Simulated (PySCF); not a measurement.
Input file for PySCF: R-HF/3-21G on HCl, a point of a bond scan (R = 3.461 Å).

```python
from pyscf import gto, scf, dft, mp
from pyscf.data.elements import chemcore

mol = gto.M(
    atom='''
    Cl   -0.00000000   -0.00000000   -0.07122300
    H     0.00000000    0.00000000    3.39021491
    ''',
    basis='3-21g',
    charge=0, spin=0, verbose=3, max_memory=1800)
mf = scf.RHF(mol)
mf.conv_tol = 1e-8
mf.max_cycle = 100
mf.kernel()
if not mf.converged:
    mf = mf.newton().run(mf.mo_coeff, mf.mo_occ)
```

Question: Predict the final total energy.

Answer: -457.6078 hartree.
